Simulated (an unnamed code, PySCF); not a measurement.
Species: BOH (bent B-O-H, the less stable isomer of linear H-B=O), charge 0, multiplicity 1. SMILES: [B]O
Coordinates optimised at B3LYP-D3(BJ)/def2-TZVP (unnamed code):
```xyz
3

B     -0.2509    -0.5836    -0.6006
O      0.0479     0.2685     0.3281
H      0.8717     0.7704     0.3784
```

Wanted: enthalpy of formation at 298 K, in kcal/mol. Terms: non-relativistic; no dispersion term unless named; UHF or UKS for open shells; six Cartesian d functions in 6-31G* and its kin unless marked 5d; spin-orbit terms left out; frozen cores in correlated levels. Basis-set limits of correlation are two-point, X^-3; Hartree-Fock from the larger set (for Q and 5 zeta extrapolated as (X+1)exp(-9√X)). Ab initio and DFT rows: single points at B3LYP-D3(BJ) geometries (unnamed code), with unscaled harmonic terms from B3LYP/6-31G* at its own minima, enthalpies of formation by atomisation with measured atoms.

| species | coefficient | E at M06-2X/6-31G* (5d) (PySCF), Eh | E at wB97M-V/def2-TZVPD (unnamed code), Eh | H(298 K) - E, kcal/mol |
|---|---|---|---|---|
| [B]O (BOH) | +1 | -100.58214 | -100.64876 | 10.67 |
| B atom | -1 | -24.63917 | -24.64968 | - |
| H atom | -1 | -0.49667 | -0.49411 | - |
| O atom | -1 | -75.03133 | -75.07806 | - |

The atoms take no thermal term, since their enthalpies of formation at 0 K are used: the result is the sum of coefficient times E, plus the molecule's thermal term, plus number times (enthalpy of formation minus H(298) - H(0)) over the atoms. Measured values of the atoms (G2/97 table in ASE), kcal/mol:

```csv
atom,number,enthalpy of formation of the gas at 0 K,H(298) - H(0) of the element's standard state
B,1,136.20,0.29
H,1,51.63,1.01
O,1,58.99,1.04
```

Coupled cluster (unnamed code) is a level with limits of its own, used here on species with T1 under 0.025 (0.045 for open shells) and stable references: CCSD(T)/CBS(cc-pVQZ,cc-pV5Z). Value to compare with, CCSD(T)/CBS(cc-pVQZ,cc-pV5Z) (unnamed code): -9.5 kcal/mol. 1 Eh = 627.5095 kcal/mol.

Problem. Compute it at each level from the table, and compare with CCSD(T)/CBS(cc-pVQZ,cc-pV5Z) (unnamed code).

Solution. 
- M06-2X/6-31G* (5d): the sum of coefficient times E is -0.41497 Eh, or -260.40 kcal/mol; the thermal terms add 10.67; the atoms' measured terms add 244.48. Result: -5.2 kcal/mol. Its difference against CCSD(T)/CBS(cc-pVQZ,cc-pV5Z) (unnamed code) is 4.3 kcal/mol.
- wB97M-V/def2-TZVPD: the sum of coefficient times E is -0.42691 Eh, or -267.89 kcal/mol; the thermal terms add 10.67; the atoms' measured terms add 244.48. Result: -12.7 kcal/mol. Its difference against CCSD(T)/CBS(cc-pVQZ,cc-pV5Z) (unnamed code) is -3.2 kcal/mol.
